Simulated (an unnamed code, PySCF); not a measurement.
Species: methylenecyclopropane, C$_{4}$H$_{6}$ (charge 0, singlet). 
Structure (B3LYP-D3(BJ)/def2-TZVP (unnamed code) minimum search):
SMILES: C1CC1=C
```xyz
10

C     -0.0001    -0.0010     0.3152
C     -0.0109    -0.7656    -0.9306
C      0.0114     0.7712    -0.9260
C     -0.0005    -0.0049     1.6307
H     -0.9288    -1.2554    -1.2350
H      0.8927    -1.2818    -1.2345
H      0.9296     1.2628    -1.2268
H     -0.8919     1.2893    -1.2273
H     -0.0141    -0.9321     2.1913
H      0.0127     0.9188     2.1969
```

Property: atomisation energy (electronic, to ground-state atoms), in kJ/mol. Valence correlation only, unless marked. Open shells are spin-unrestricted. No spin-orbit coupling. No relativistic terms. The coupled-cluster limit lacks core correlation, which all-electron functionals hold. CBS marks a two-point X^-3 extrapolation of the correlation energy; Hartree-Fock from the larger set. The bracket is a focal-point correction in the basis named.

```csv
level,program,atomisation energy (kJ/mol),minus last row
HF-D3(BJ)/def2-TZVPD,PySCF + dftd3,3226.4,-918.2
PBE0/def2-TZVPD,unnamed code,4193.5,48.9
r2SCAN0/def2-TZVPD,unnamed code,4117.9,-26.7
CAM-B3LYP/def2-TZVPD,unnamed code,4157.9,13.3
wB97X-V/def2-TZVPD,unnamed code,4155.6,11.0
B2GP-PLYP-D3(BJ)/def2-TZVPD,unnamed code + dftd3,4107.9,-36.7
MP2/6-31G*,unnamed code,3873.1,-271.5
CCSD/6-31G*,unnamed code,3780.4,-364.2
CCSD(T)/cc-pVTZ,unnamed code,4049.0,-95.6
"RI-MP2/CBS(cc-pVTZ,cc-pVQZ)+[CCSD(T)-MP2]/cc-pVTZ",unnamed code,4144.6,0.0
```
